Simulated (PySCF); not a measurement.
Gas-phase reaction: AlH(CH3)2 + C4H8 (1-butene) → Al + 3 C2H5

Computed with PySCF and rigid-rotor harmonic-oscillator thermochemistry at 1 bar. S°(298 K) at PBE0/def2-TZVP differs from the NASA 1993 table for C4H8 (1-butene) (-15 J/mol/K), C2H5 (+9 J/mol/K); whether the harmonic model or the table's entry is off was not settled. † marks an energy on the PBE0/def2-TZVP geometry and frequencies; other levels use their own. MP2 and CCSD(T) freeze the core. 6-31G* has spherical d functions here. Open shells (unrestricted): Al (multiplicity 2, electronic degeneracy 6), C2H5 (multiplicity 2); the rest are closed-shell singlets. Spin-orbit splitting is ignored; it lowers the true energy and changes the entropy of Al. B3LYP is the form with VWN-RPA correlation. Methyl groups turn as free rotors in AlH(CH3)2. AlH(CH3)2: computed as isolated molecules; such fragments, hydroxides, amides, oligomers or adducts are transient or little studied in the gas. MP2 isn't extrapolated to the basis-set limit; its ΔH°(298 K) is 684.8 kJ in def2-SVP and 714.4 kJ in def2-TZVPP. CCSD(T) isn't extrapolated to the basis-set limit. The harmonic model lacks anharmonicity and excited electronic states, which grow with temperature; levels with a mode under 35 cm⁻¹ are left out. Internal rotation in C4H8 (1-butene), C2H5 is treated as a harmonic vibration of one conformer, which makes the entropy rough.

```tsv
level	ΔE electronic, kJ	ΔH°(298 K), kJ	ΔS°(298 K), J/K	ΔG°(1600 K), kJ
B3LYP/6-31G*	631	622	328	96
B3LYP/def2-TZVP†	640	632	330	105
BLYP/def2-TZVP†	632	624	330	96
CCSD(T)/def2-SVP†	658	650	330	122
HF/6-31G*	435	425	325	-100
M06-2X/def2-TZVP†	699	692	330	164
MP2/def2-SVP†	693	685	330	157
PBE/def2-TZVP†	662	654	330	127
PBE0/def2-QZVP†	652	644	330	116
PBE0/def2-TZVP	651	643	330	115
```
ΔH° is lowest at HF/6-31G* and highest at M06-2X/def2-TZVP†. No reference value is set beside these.
